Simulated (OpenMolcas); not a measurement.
# A workflow on C4H7NO (2-methyloxazoline)

We compute a series of 14 runs (HF/ANO-RCC-MB, CASSCF(4,4)/ANO-RCC-VDZ, CASPT2(4,4)/ANO-RCC-VDZ, CASPT2(3,4)/ANO-RCC-VDZ) of C4H7NO. 

The results are computed with OpenMolcas 26.06.

**1. Starting point**

C4H7NO: 13 atoms, total charge 0, spin state singlet. SMILES: `CC1=NCCO1`. Geometry: relaxed at GFN2-xTB.

Bond lengths: C1–C2 1.482 Å, C2–N3 1.261 Å, N3–C4 1.445 Å, C4–C5 1.551 Å, C2–O6 1.361 Å, C5–O6 1.423 Å, C1–H7 1.085 Å, C1–H8 1.088 Å, C1–H9 1.088 Å, C4–H10 1.092 Å, C4–H11 1.092 Å, C5–H12 1.093 Å, C5–H13 1.093 Å. Some angles: C1–C2–N3 125.8°, C1–C2–O6 116.9°, N3–C2–O6 117.3°, C2–N3–C4 108.2°, N3–C4–C5 103.9°, C4–C5–O6 103.9°, C2–O6–C5 106.7°, C2–C1–H7 109.3°, C2–C1–H8 109.6°, C2–C1–H9 109.6°.

**2. A single-point energy at HF/ANO-RCC-MB (DKH2) (run 1)**

Contents of step1.input:

```
* C4H7NO Hartree-Fock
&GATEWAY
Coord
13
bohr
C     -2.57286212    -1.55698315     2.72581655
C     -0.73313815    -0.61446335     0.83503218
N      0.97814114    -1.90508960    -0.20826672
C      2.34632175    -0.27916924    -1.92445929
C      1.01844900     2.31912859    -1.64171847
O     -0.91423060     1.86336445     0.17171941
H     -2.25659755    -3.55752281     3.04132522
H     -4.48696571    -1.24340200     2.04402226
H     -2.34433754    -0.52213133     4.48806175
H      4.33591990    -0.22516087    -1.37976463
H      2.21489130    -1.03815884    -3.83865737
H      0.14118144     2.96845739    -3.39511975
H      2.27320825     3.79116855    -0.91801005
Basis=ANO-RCC-MB
Group=NoSym
&SEWARD
&SCF
PrOrbitals=0
```

Launch:

```bash
$ export MOLCAS_MEM=1860
$ pymolcas step1.input > step1.log
```

The log of the run:

```text
--- Start Module: gateway ---
[...]
--- Stop Module: gateway /rc=_RC_ALL_IS_WELL_ ---
--- Start Module: seward ---
[...]
      Basis functions           37
--- Stop Module: seward /rc=_RC_ALL_IS_WELL_ ---
[...]
--- Start Module: scf ---
[...]
       Convergence after  12 Iterations
[...]
::    Total SCF energy                               -284.6399759675
[...]
      Total spin, S                                     0.0000000000
[...]
      Total electronic charge=   46.000000
      Total            charge=   -0.000000
[...]
      Dipole Moment (debye):
      Origin of the operator (angstrom)=   -0.0021    0.0107   -0.0012
                   X=  4.1432E-01               Y=  6.2401E-01               Z= -5.6442E-01           Total=  9.3788E-01
      Quadrupole Moment (debye*angstrom):
[...]
--- Stop Module: scf /rc=_RC_ALL_IS_WELL_ ---
[...]
```

Run time: 4.8 s. Hardware: 1 thread of Arm Neoverse V2, shared host; peak memory 0.39 GiB.

**3. The energy at CASSCF(4,4)/ANO-RCC-VDZ (DKH2) (run 2)**

Contents of step2.input:

```
* C4H7NO CASSCF

&GATEWAY
 Coord
 13
 bohr
 C     -2.57286212    -1.55698315     2.72581655
 C     -0.73313815    -0.61446335     0.83503218
 N      0.97814114    -1.90508960    -0.20826672
 C      2.34632175    -0.27916924    -1.92445929
 C      1.01844900     2.31912859    -1.64171847
 O     -0.91423060     1.86336445     0.17171941
 H     -2.25659755    -3.55752281     3.04132522
 H     -4.48696571    -1.24340200     2.04402226
 H     -2.34433754    -0.52213133     4.48806175
 H      4.33591990    -0.22516087    -1.37976463
 H      2.21489130    -1.03815884    -3.83865737
 H      0.14118144     2.96845739    -3.39511975
 H      2.27320825     3.79116855    -0.91801005
 Basis = ANO-RCC-MB
 Group = NoSym

&SEWARD

&RASSCF
 FileOrb = $CurrDir/step1.ScfOrb
 Alter = 4
 1 11 22
 1 17 23
 1 24 27
 1 25 35
 Spin = 1
 Nactel = 4 0 0
 Inactive = 21
 Ras2 = 4
 OrbListing = Nothing
>>> COPY $Project.RunFile RUNFIL1
>>> COPY $Project.RasOrb INPORB

&GATEWAY
 Coord
 13
 bohr
 C     -2.57286212    -1.55698315     2.72581655
 C     -0.73313815    -0.61446335     0.83503218
 N      0.97814114    -1.90508960    -0.20826672
 C      2.34632175    -0.27916924    -1.92445929
 C      1.01844900     2.31912859    -1.64171847
 O     -0.91423060     1.86336445     0.17171941
 H     -2.25659755    -3.55752281     3.04132522
 H     -4.48696571    -1.24340200     2.04402226
 H     -2.34433754    -0.52213133     4.48806175
 H      4.33591990    -0.22516087    -1.37976463
 H      2.21489130    -1.03815884    -3.83865737
 H      0.14118144     2.96845739    -3.39511975
 H      2.27320825     3.79116855    -0.91801005
 Basis = ANO-RCC-VDZ
 Group = NoSym

&SEWARD
>>> COPY $Project.RunFile RUNFIL2

&EXPBAS

&RASSCF
 FileOrb = $Project.ExpOrb
 Spin = 1
 Nactel = 4 0 0
 Inactive = 21
 Ras2 = 4
 OrbListing = Nothing
 OrbAppear = Compact
```

Launch:

```bash
$ export MOLCAS_MEM=1860
$ pymolcas step2.input > step2.log
```

The log of the run:

```text
--- Start Module: gateway ---
[...]
--- Stop Module: gateway /rc=_RC_ALL_IS_WELL_ ---
[...]
      Basis functions           37
[...]
      Number of active orbitals                  4
[...]
      Spin quantum number                      0.0
[...]
      Active orbitals                            4
[...]
      Number of CSFs                            20
[...]
      Number of root(s) required                 1
[...]
      Convergence after 29 iterations
[...]
      printout of CI-coefficients larger than  0.05 for root  1
      energy=    -284.669029
      conf/sym  1111     Coeff  Weight
             1  2200  -0.99092 0.98192
             6  2020   0.05171 0.00267
             8  2002   0.05031 0.00253
            10  udud   0.09209 0.00848
      Natural orbitals and occupation numbers for root  1
      sym 1:   1.983127   1.980542   0.019133   0.017198
      ************************************************************************************************************************
      *                                                    Final results                                                     *
[...]
::    RASSCF root number  1 Total energy:   -284.66902940
[...]
      Basis functions           68
[...]
--- Start Module: expbas ---
[...]
--- Stop Module: expbas /rc=_RC_ALL_IS_WELL_ ---
--- Start Module: rasscf ---
[...]
      Convergence after 11 iterations
[...]
      Natural orbitals and occupation numbers for root  1
      sym 1:   1.981868   1.979756   0.020107   0.018269
      ************************************************************************************************************************
      *                                                    Final results                                                     *
[...]
::    RASSCF root number  1 Total energy:   -284.94457787
[...]
      Total electronic charge=   46.000000
      Total            charge=   -0.000000
[...]
      Dipole Moment (debye):
      Origin of the operator (angstrom)=   -0.0021    0.0107   -0.0012
                   X=  3.2425E-01               Y=  1.1538E+00               Z= -6.6309E-01           Total=  1.3697E+00
      Quadrupole Moment (debye*angstrom):
[...]
--- Stop Module: rasscf /rc=_RC_ALL_IS_WELL_ ---
[...]
```

Wall time 13 s (1 thread of Arm Neoverse V2, shared host); peak memory 0.43 GiB.

**4. A single-point energy at CASPT2(4,4)/ANO-RCC-VDZ (DKH2, ipea shift 0.25 Eh, pt2 variant SS) (run 3)**

Contents of step3.input:

```
* C4H7NO CASPT2
&GATEWAY
Coord
13
bohr
C     -2.57286212    -1.55698315     2.72581655
C     -0.73313815    -0.61446335     0.83503218
N      0.97814114    -1.90508960    -0.20826672
C      2.34632175    -0.27916924    -1.92445929
C      1.01844900     2.31912859    -1.64171847
O     -0.91423060     1.86336445     0.17171941
H     -2.25659755    -3.55752281     3.04132522
H     -4.48696571    -1.24340200     2.04402226
H     -2.34433754    -0.52213133     4.48806175
H      4.33591990    -0.22516087    -1.37976463
H      2.21489130    -1.03815884    -3.83865737
H      0.14118144     2.96845739    -3.39511975
H      2.27320825     3.79116855    -0.91801005
Basis
ANO-RCC-VDZ
Group
NoSym
&SEWARD
&RASSCF
FileOrb
$CurrDir/step2.RasOrb
Spin
1
Nactel
4 0 0
Inactive
21
Ras2
4
OrbListing
Nothing
OrbAppear
Compact
&CASPT2
Imaginary
0
```

Launch:

```bash
$ export MOLCAS_MEM=1860
$ pymolcas step3.input > step3.log
```

The log of the run:

```text
--- Start Module: gateway ---
[...]
--- Stop Module: gateway /rc=_RC_ALL_IS_WELL_ ---
[...]
      Basis functions           68
[...]
--- Start Module: rasscf ---
[...]
      Number of active orbitals                  4
[...]
      Spin quantum number                      0.0
[...]
      Active orbitals                            4
[...]
      Number of CSFs                            20
[...]
      Number of root(s) required                 1
[...]
      Convergence after  4 iterations
[...]
      printout of CI-coefficients larger than  0.05 for root  1
      energy=    -284.944578
      conf/sym  1111     Coeff  Weight
             1  2200  -0.99041 0.98090
             6  2020   0.05325 0.00284
            10  udud   0.09339 0.00872
      Natural orbitals and occupation numbers for root  1
      sym 1:   1.981868   1.979756   0.020106   0.018269
      ************************************************************************************************************************
      *                                                    Final results                                                     *
[...]
::    RASSCF root number  1 Total energy:   -284.94457787
[...]
      Total electronic charge=   46.000000
      Total            charge=   -0.000000
[...]
      Dipole Moment (debye):
      Origin of the operator (angstrom)=   -0.0021    0.0107   -0.0012
                   X=  3.2431E-01               Y=  1.1538E+00               Z= -6.6311E-01           Total=  1.3698E+00
      Quadrupole Moment (debye*angstrom):
[...]
--- Stop Module: rasscf /rc=_RC_ALL_IS_WELL_ ---
[...]
--- Start Module: caspt2 ---
[...]
      E2 (Variational):          -0.5599871961
      Total energy:            -285.5045650699
[...]
      Reference weight:           0.82557
[...]
::    CASPT2 Root  1     Total energy:   -285.50456507
[...]
--- Stop Module: caspt2 /rc=_RC_ALL_IS_WELL_ ---
[...]
```

Wall time 7.5 s (1 thread of Arm Neoverse V2, shared host); peak memory 0.43 GiB.

Runs 4 to 13 aren't shown in full; the table further down has their settings and results.

**5. The doublet cation: the energy at CASPT2(3,4)/ANO-RCC-VDZ (DKH2, ipea shift 0.25 Eh, pt2 variant SS) (run 14)**

Contents of step14.inp:

```
* C4H7NO CASPT2
&GATEWAY
Coord
13
angstrom
C       -1.361500      -0.823920       1.442440
C       -0.387960      -0.325160       0.441880
N        0.517610      -1.008130      -0.110210
C        1.241620      -0.147730      -1.018380
C        0.538940       1.227230      -0.868760
O       -0.483790       0.986050       0.090870
H       -1.194140      -1.882560       1.609400
H       -2.374400      -0.657980       1.081650
H       -1.240570      -0.276300       2.374980
H        2.294470      -0.119150      -0.730140
H        1.172070      -0.549370      -2.031330
H        0.074710       1.570840      -1.796620
H        1.202930       2.006200      -0.485790
Basis = ANO-RCC-VDZ
Group = NoSym
&SEWARD
&RASSCF
FileOrb = $CurrDir/step2.RasOrb
Spin = 2
Nactel = 3 0 0
Inactive = 21
Ras2 = 4
OrbListing = Nothing
OrbAppear = Compact
&CASPT2
Imaginary = 0.5
```

Launch:

```bash
$ export MOLCAS_MEM=1860
$ pymolcas step14.inp > step14.log
```

The log of the run:

```text
--- Start Module: gateway ---
[...]
--- Stop Module: gateway /rc=_RC_ALL_IS_WELL_ ---
[...]
      Basis functions           68
[...]
--- Start Module: rasscf ---
[...]
      Number of active orbitals                  4
[...]
      Spin quantum number                      0.5
[...]
      Active orbitals                            4
[...]
      Number of CSFs                            20
[...]
      Number of root(s) required                 1
[...]
      Convergence after 30 iterations
[...]
      printout of CI-coefficients larger than  0.05 for root  1
      energy=    -284.597662
      conf/sym  1111     Coeff  Weight
             2  u200   0.99495 0.98993
            11  u020  -0.09530 0.00908
      Natural orbitals and occupation numbers for root  1
      sym 1:   0.999943   1.979997   0.018418   0.001642
      ************************************************************************************************************************
      *                                                    Final results                                                     *
[...]
::    RASSCF root number  1 Total energy:   -284.59766208
[...]
      Total electronic charge=   45.000000
      Total            charge=    1.000000
[...]
      Dipole Moment (debye):
      Origin of the operator (angstrom)=   -0.0021    0.0107   -0.0012
                   X=  8.5178E-01               Y=  1.8283E-01               Z= -7.8631E-01           Total=  1.1736E+00
      Center of Charge (angstrom)
[...]
--- Stop Module: rasscf /rc=_RC_ALL_IS_WELL_ ---
[...]
--- Start Module: caspt2 ---
[...]
      E2 (Variational):          -0.5509377522
      Total energy:            -285.1485998274
[...]
      Reference weight:           0.83960
[...]
::    CASPT2 Root  1     Total energy:   -285.14859983
[...]
--- Stop Module: caspt2 /rc=_RC_ALL_IS_WELL_ ---
[...]
```

It took 11 s on 1 thread of Arm Neoverse V2, shared host; peak memory 0.43 GiB.

**6. The series**

| run | level | imaginary shift | active rule | partner | energy (Eh) | dipole moment (D) of the reference | wall time |
| --- | --- | --- | --- | --- | --- | --- | --- |
| 1 | HF/ANO-RCC-MB (DKH2) | – | – | base | -284.639976 | 0.94 | 4.8 s |
| 2 | CASSCF(4,4)/ANO-RCC-VDZ (DKH2) | – | bond pair | base | -284.944578 | 1.37 | 13 s |
| 3 | CASPT2(4,4)/ANO-RCC-VDZ (DKH2, ipea shift 0.25 Eh, pt2 variant SS) | 0 | bond pair | base | -285.504565 | 1.37 | 7.5 s |
| 4 | CASPT2(3,4)/ANO-RCC-VDZ (DKH2, ipea shift 0.25 Eh, pt2 variant SS) | 0 | bond pair | cation | -285.149708 | – | 11 s |
| 5 | CASPT2(4,4)/ANO-RCC-VDZ (DKH2, ipea shift 0.25 Eh, pt2 variant SS) | 0.05 | bond pair | base | -285.504565 | 1.37 | 7.2 s |
| 6 | CASPT2(3,4)/ANO-RCC-VDZ (DKH2, ipea shift 0.25 Eh, pt2 variant SS) | 0.05 | bond pair | cation | -285.149708 | – | 11 s |
| 7 | CASPT2(4,4)/ANO-RCC-VDZ (DKH2, ipea shift 0.25 Eh, pt2 variant SS) | 0.1 | bond pair | base | -285.504563 | 1.37 | 7.5 s |
| 8 | CASPT2(3,4)/ANO-RCC-VDZ (DKH2, ipea shift 0.25 Eh, pt2 variant SS) | 0.1 | bond pair | cation | -285.149706 | – | 11 s |
| 9 | CASPT2(4,4)/ANO-RCC-VDZ (DKH2, ipea shift 0.25 Eh, pt2 variant SS) | 0.2 | bond pair | base | -285.504534 | 1.37 | 7.5 s |
| 10 | CASPT2(3,4)/ANO-RCC-VDZ (DKH2, ipea shift 0.25 Eh, pt2 variant SS) | 0.2 | bond pair | cation | -285.149675 | – | 11 s |
| 11 | CASPT2(4,4)/ANO-RCC-VDZ (DKH2, ipea shift 0.25 Eh, pt2 variant SS) | 0.3 | bond pair | base | -285.504412 | 1.37 | 7.5 s |
| 12 | CASPT2(3,4)/ANO-RCC-VDZ (DKH2, ipea shift 0.25 Eh, pt2 variant SS) | 0.3 | bond pair | cation | -285.149546 | – | 11 s |
| 13 | CASPT2(4,4)/ANO-RCC-VDZ (DKH2, ipea shift 0.25 Eh, pt2 variant SS) | 0.5 | bond pair | base | -285.503496 | 1.37 | 7.2 s |
| 14 | CASPT2(3,4)/ANO-RCC-VDZ (DKH2, ipea shift 0.25 Eh, pt2 variant SS) | 0.5 | bond pair | cation | -285.148600 | – | 11 s |

**7. Outcome**

| quantity | value |
| --- | --- |
| doublet cation, run 14: total energy | -285.14860 Eh |
| vertical ionisation energy (to the doublet cation) (run 3) | 9.656 eV |
| vertical ionisation energy (to the doublet cation) (run 5) | 9.656 eV |
| vertical ionisation energy (to the doublet cation) (run 7) | 9.656 eV |
| vertical ionisation energy (to the doublet cation) (run 9) | 9.656 eV |
| vertical ionisation energy (to the doublet cation) (run 11) | 9.656 eV |
| vertical ionisation energy (to the doublet cation) (run 13) | 9.657 eV |

In words: The vertical ionisation energy comes to 9.66 eV (932 kJ/mol). Removing an electron at fixed nuclei costs 9.66 eV (932 kJ/mol). The vertical ionisation energy comes to 9.66 eV (223 kcal/mol). Removing an electron at fixed nuclei costs 9.66 eV (223 kcal/mol). In run 1 the basis is minimal, so the values are rough. All runs together took 2.1 min, the longest 13 s.
